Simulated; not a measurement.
Born–Oppenheimer molecular dynamics of BH4NO (7 atoms, charge 0, multiplicity 1). It starts at the highest image of a converged band. Of that band: Neighbouring images differ by up to 2.2 eV, so the band resolves the path poorly. A vibrational analysis at the climbing image gives one clearly imaginary mode, 1099i cm⁻¹: a first-order saddle point.

Computed with RKS CAM-B3LYP-D4/def2-SVP.

```
ensemble                      : NVE (velocity Verlet)
time step                     : 0.5 fs
steps asked                   : 200
starting velocities drawn for : 300 K
seed                          : 5641
```

First frame:

```xyz
7
Properties=species:S:1:pos:R:3
B -0.383 -0.350 0.446
H 0.932 -0.196 1.090
O 1.194 0.185 0.085
H 1.645 -0.576 -0.326
N -1.160 -0.093 -0.662
H -2.150 -0.303 -0.678
H -0.806 0.382 -1.489
```

Q: What does the run give?

A: The run went to its last step.

```yaml
steps_done: 200
time_covered: 100 fs
mean_temperature_over_the_second_half: 558 K
spread_of_the_potential_energy_over_the_second_half: 3.9 meV per atom
mean_potential_energy_of_the_second_half_above_the_start: -23.7 meV per atom
```

The conserved energy stayed within 0.25 meV per atom of its start (net change 0.18 meV per atom), so the integration is sound. The kinetic energy rose, since the run started high on the potential surface and went downhill. It ends in pieces (BH2N + H2O), so much of that is their flight and rotation, not heat. A run of 0.1 ps of so small a system gives no equilibrium averages. The orbitals stay closed-shell, which can raise the energy where a bond breaks towards radicals; this wasn't checked here.

Q: What happens to the structure?

A: Between its relaxed ends the band would form H2–O3 and break B1–H2, B1–O3. These pairs go: H2–O3 1.11 → 1.01 Å, B1–H2 1.47 → 3.76 Å, B1–O3 1.70 → 3.59 Å. In the last frame they stand as after the step (other bonds may differ from the relaxed reactants and products). It ends as BH2N + H2O. Pairs count as bonded within 1.25 times the sum of covalent radii (0.12 Å more for H–H). This is one draw of velocities; another would differ in detail.

Q: How do temperature and energy run in time?

A: 
```
time (fs)  T (K)  potential energy less start (eV)  conserved less start (meV/atom)
        0    300                             0.000                             0.00
        8    143                             0.102                             0.13
       16    207                             0.062                             0.24
       24    577                            -0.179                             0.02
       32    513                            -0.137                             0.02
       40    435                            -0.086                             0.14
       48    457                            -0.100                             0.19
       56    537                            -0.152                             0.16
       64    603                            -0.195                             0.13
       72    603                            -0.195                             0.06
       80    577                            -0.179                            -0.02
       88    513                            -0.137                             0.08
       96    507                            -0.132                             0.20
```

Run time: 5.2 min on 1 thread of Arm Neoverse V1 (shared host), peak memory 0.11 GiB.
